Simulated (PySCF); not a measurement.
PySCF input:

```python
from pyscf import gto, scf, mp, cc as ccmod

mol = gto.M(
    atom='''
    S     0.00049414    0.06450114    1.16622654
    C    -0.00143610    1.37701627    0.02005522
    C     0.00130320   -1.23742310    0.00830037
    C    -0.00137378    0.74802200   -1.22132953
    C     0.00011948   -0.68488477   -1.24455526
    H     0.00253092   -2.28684857    0.26962575
    H    -0.00241967    1.31834414   -2.14933417
    H     0.00030568   -1.27989620   -2.15474108
    ''',
    basis='cc-pvdz',
    charge=-1,
    spin=0,
    verbose=4,
)

mf = scf.RHF(mol)
mf.conv_tol = 1e-10
mf.max_cycle = 100
mf.kernel()
mp2 = mp.MP2(mf, frozen=9).run()
cc = ccmod.CCSD(mf, frozen=9)
cc.max_cycle = 100
cc.kernel()
et = cc.ccsd_t()
print(f'E(CCSD(T)) = {cc.e_tot + et:.9f}')
```

**Question.** Predict the final energy.

**Answer.** -551.40555 Eh (CCSD(T)/cc-pVDZ).

It need not be the lowest isomer of its formula. Whether it binds its extra electron was not tested at this geometry.
